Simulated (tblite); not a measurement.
`C[C@H](O)[CH]CO` [radical] (doublet state). Structure optimised with GFN2-xTB, isolated species. This method treats the open shell by occupation alone, without spin polarisation.

```
atom  x, y, z in Å
C1    -1.9360    0.3066   -0.3881
C2    -0.5659    0.3587    0.2788
O3     0.1000    1.6043   -0.0085
C4     0.2895   -0.7941   -0.0986
C5     1.6486   -0.9539    0.4634
O6     2.0428    0.0443    1.3623
H7    -2.4740   -0.5799   -0.0656
H8    -1.8294    0.2764   -1.4716
H9    -2.5120    1.1880   -0.1181
H10   -0.6856    0.4007    1.3723
H11    0.1885    1.6850   -0.9655
H12   -0.0256   -1.4762   -0.8674
H13    1.7320   -1.9097    1.0071
H14    2.3819   -1.0216   -0.3690
H15    1.6409    0.8794    1.0768
```

Task: Which two atoms are farthest apart?

Result: H9···H14 and H9···H13, 5.375 Å down to 5.373 Å.

Task: How far apart are these pairs, which share no bond: C4···H11, H8···H11, H10···H12, H12···H13?

Result: C4···H11 2.628 Å (3 bonds apart); H8···H11 2.512 Å (4 bonds apart); H10···H12 2.996 Å (3 bonds apart); H12···H13 2.606 Å (3 bonds apart).

Task: What are the angles H7–C1–H8, H8–C1–H9, O3–C2–H10, C4–C2–H10, C1–C2–H10, C2–C4–H12, O6–C5–H13, C4–C5–H14?

Result: From the scalar product of the two bond vectors; for H7–C1–H8 it is -0.3800 Å² over 1.0860 × 1.0892 Å², cos θ = -0.3213. H7–C1–H8 108.7°; H8–C1–H9 108.8°; O3–C2–H10 102.4°; C4–C2–H10 110.2°; C1–C2–H10 109.8°; C2–C4–H12 120.4°; O6–C5–H13 106.3°; C4–C5–H14 109.2°.

Task: Where is the centre of mass (commonest isotopes), and what is the radius of gyration?

Result: Mass 89.060 u; centre at (0.291, 0.144, 0.273) Å; Rg = √(Σ m r²/M) = 1.771 Å. As Ia + Ib + Ic = 2 Σ m r², the three principal moments sum to 558.7 u·Å².

Task: Give the dihedral angles H12–C4–C5–H14, H14–C5–O6–H15, H12–C4–C5–O6.

Result: H12–C4–C5–H14 50° (synclinal); H14–C5–O6–H15 90°; H12–C4–C5–O6 174° (antiperiplanar). Dihedral signs follow IUPAC: positive where, seen along the central bond, the front bond turns clockwise onto the rear one.

Its GFN2-xTB frequencies are all real (lowest 75 cm⁻¹). 3 starts were optimised and ended at 0.00, 0.93 and 1.52 kcal/mol (GFN2-xTB); the lowest of these is shown.

One conformer stands for the species.

These are computed values.

Wall time of the runs with 15 atoms in the input: GFN2-xTB harmonic vibrations run, 0.25 s; GFN2-xTB geometry optimisation, 0.44 s. They ran on one thread of Arm Neoverse V2. This isn't a like-for-like benchmark. The hosts were shared with other jobs.
